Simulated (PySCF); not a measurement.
CH3O2, charge +1, singlet, at a GFN2-xTB geometry. Base run: BLYP/def2-SVP in PySCF.

Geometry (Å):
```xyz
6

O     -0.9967    -0.4868    -0.0205
C      0.1626     0.5294    -0.0070
O      1.2244     0.1158     0.1124
H     -0.7036    -1.4289    -0.0520
H     -0.3019     1.5126    -0.0771
H     -1.7915    -0.2917    -0.5638
```
Charge +1, spin multiplicity 1.
All else is at PySCF's defaults.
Base energy -189.84540 Eh.

Variants of this job, named by their change:

| change | ΔE vs base (eV) | <S^2> | SCF cycles | outcome |
|---|---|---|---|---|
| base | 0.00 | 0.000 | 10 | converged |
| reference = unrestricted | 0.00 | 0.000 | 10 | converged |
| charge = 2; multiplicity = 2 | 19.31 | 0.755 | 12 | converged |
| charge = 2; multiplicity = 2; reference = restricted open-shell | 19.35 | 0.750 | 12 | converged |
| charge = 1; multiplicity = 3; reference = restricted open-shell | 5.86 | 2.000 | 14 | converged |
| charge = 0; multiplicity = 2; reference = restricted open-shell | - | - | 50 | not converged |
| charge = 1; multiplicity = 5; reference = restricted open-shell | 15.10 | 6.000 | 15 | converged |
| charge = 2; multiplicity = 4; reference = restricted open-shell | 26.50 | 3.750 | 15 | converged |
| charge = 1; multiplicity = 5 | 15.02 | 6.005 | 13 | converged |
| charge = 0; multiplicity = 2 | - | - | 21 | not converged |
| charge = 2; multiplicity = 4 | 26.42 | 3.756 | 14 | converged |
| charge = 3; multiplicity = 1 | 49.69 | 0.000 | 16 | converged |
| charge = 1; multiplicity = 3 | 5.81 | 2.003 | 12 | converged |

Open shells are given as the SCF converged; they aren't shown to be the lowest states, and a large step between rows can be another state.

All states are at the same geometry, so the differences are vertical. Another spin state of an ion may lie lower. Anions depend strongly on diffuse functions, and one that lies above the neutral species isn't bound at this level. A row whose <S^2> is well above S(S+1) is a mixture of spin states.
